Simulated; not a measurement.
in.yaml

```yaml
crystal:
  periodic: [false, false, false]
  atoms:
    - {symbol: Si, position_ang: [0.000000, -0.152797, 0.978032]}
    - {symbol: N, position_ang: [0.000000, 0.220516, -2.082283]}
    - {symbol: H, position_ang: [0.000000, 1.193213, 1.684020]}
basis:
  gaussian: {orbitals: cc-pVDZ}
magnetization: {spin_polarized: false, initial_magnetization: 2}
correlation: {method: ccsdtq, electrons: outside_noble_gas}
```

```sh
$ dft run in.yaml --threads 2 --pin off --events-out ev --progress --plain --max-ram 24576MiB --backend cuda --devices 0, --max-vram 18GiB
```

Q: Roughly how long does this take on 2 threads of AMD EPYC 7R13 with a shared H100 80 GB, shared host, and how much host memory?

A: 2.6 min wall and 0.94 GiB.

```
658 factors; integrals over basis functions are off by at most 1.7e-7 eV
mean field evaluation 1: about -9348.4700 eV, gradient 2.3e1 eV
mean field evaluation 2: about -9348.4790 eV, gradient 2.3e1 eV
mean field evaluation 4: about -9351.0497 eV, gradient 1.5e1 eV
mean field evaluation 8: about -9351.9339 eV, gradient 8.6e0 eV
mean field evaluation 16: about -9352.8445 eV, gradient 4.8e-3 eV
mean field evaluation 32: about -9352.8392 eV, gradient 3.8e-1 eV
mean field evaluation 64: about -9351.8911 eV, gradient 3.2e0 eV
mean field evaluation 96: about -9352.0502 eV, gradient 2.9e-1 eV
mean field evaluation 128: about -9348.1987 eV, gradient 2.1e1 eV
mean field evaluation 160: about -9352.0489 eV, gradient 3.5e-1 eV
...
mean field -9352.84448929 eV, -343.7106953956 hartree, gradient 3.2e-6 eV, S^2 2.000000; 24 other end points of the search recorded, 0 dependent functions left out
...
determinant -9352.84448929 eV, -343.7106953956 hartree, with singles and doubles -9359.96208134 eV, -343.9722620791 hartree
determinant -9352.05316760 eV, -343.6816148599 hartree, with singles and doubles -9357.79131826 eV, -343.8924880072 hartree
determinant -9352.02922764 eV, -343.6807350827 hartree, with singles and doubles -9357.74280064 eV, -343.8907050178 hartree
determinant -9351.95871112 eV, -343.6781436482 hartree, with singles and doubles -9357.57499104 eV, -343.8845381287 hartree
determinant -9351.95343105 eV, -343.6779496095 hartree, with singles and doubles -9357.59909803 eV, -343.8854240441 hartree
determinant -9351.82293260 eV, -343.6731538798 hartree, with singles and doubles -9357.46363657 eV, -343.8804459274 hartree
determinant -9351.79920106 eV, -343.6722817619 hartree, with singles and doubles -9357.47732137 eV, -343.8809488345 hartree
determinant -9351.71191352 eV, -343.6690740039 hartree, with singles and doubles -9357.36501378 eV, -343.8768216067 hartree
determinant -9351.69167411 eV, -343.6683302192 hartree, with singles and doubles -9357.35050916 eV, -343.8762885718 hartree
determinant -9351.54090373 eV, -343.6627895100 hartree, with singles and doubles -9357.19895443 eV, -343.8707190381 hartree
determinant -9351.51407310 eV, -343.6618035024 hartree, with singles and doubles -9357.19928963 eV, -343.8707313564 hartree
determinant -9351.50338930 eV, -343.6614108803 hartree, with singles and doubles -9357.11669273 eV, -343.8676959762 hartree
determinant -9351.45098642 eV, -343.6594851098 hartree, with singles and doubles -9357.14427364 eV, -343.8687095563 hartree
determinant -9352.84448929 eV, -343.7106953956 hartree, with singles and doubles -9360.52009639 eV, -343.9927687539 hartree
...
unrestricted determinant -9355.80639123 eV, -343.8195432845 hartree, S^2 3.1080
6 core orbitals not correlated: weight in the atoms' cores, before any rotation towards them, 1.000 or more for the frozen orbitals, at most 0.000 for the correlated occupied ones
reference -9352.84448929 eV, -343.7106953956 hartree; 6, 4 occupied and 25, 27 virtual orbitals, 658 factors
second order -5.41473962 eV of doubles, -0.13049492 eV of singles
...
cycle  39  -7.99339902 eV  change    4.2e-6 eV  update   9.9e-6
cycle  40  -7.99339450 eV  change    4.5e-6 eV  update   8.2e-6
cycle  41  -7.99338569 eV  change    8.8e-6 eV  update   7.5e-6
cycle  42  -7.99338313 eV  change    2.6e-6 eV  update   6.1e-6
cycle  43  -7.99338078 eV  change    2.3e-6 eV  update   5.7e-6
cycle  44  -7.99337041 eV  change    1.0e-5 eV  update   4.3e-6
cycle  45  -7.99337040 eV  change    7.2e-9 eV  update   2.1e-6
cycle  46  -7.99337057 eV  change   -1.7e-7 eV  update   1.5e-6
cycle  47  -7.99337049 eV  change    7.7e-8 eV  update   1.1e-6
cycle  48  -7.99337044 eV  change    5.1e-8 eV  update   7.9e-7
WARN: these amplitudes may be one of several solutions (largest doubles amplitude 0.46, level shift 2.27 eV)
Total energy: -9360.83785973 eV, -344.0044463412 hartree
```

The T1 diagnostic is 0.113.
